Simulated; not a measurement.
Spinel ZnGa2O4, treated with r²SCAN+rVV10 (plane waves, PAW).

Run with plane-wave cutoff 560 eV, 8×8×8 k mesh, Fermi–Dirac smearing 0.01 eV, scalar-relativistic PAW data made under PBE.

Computed at the level's own relaxed cell.

Question: Estimate the bulk modulus, pressure derivative B′ of the bulk modulus and smallest direct gap on the k points sampled that the calculation returns.

Answer: 
* **bulk modulus**: 202 GPa
* **pressure derivative B′ of the bulk modulus**: 4.5
* **smallest direct gap on the k points sampled**: 3.42 eV

Note: the bulk modulus comes from volumes at which shape and atoms were relaxed.

Spin–orbit coupling is not included.

The computed numbers hold no vibrational or temperature effects.

The result took about 13 core-minutes (a rough figure).
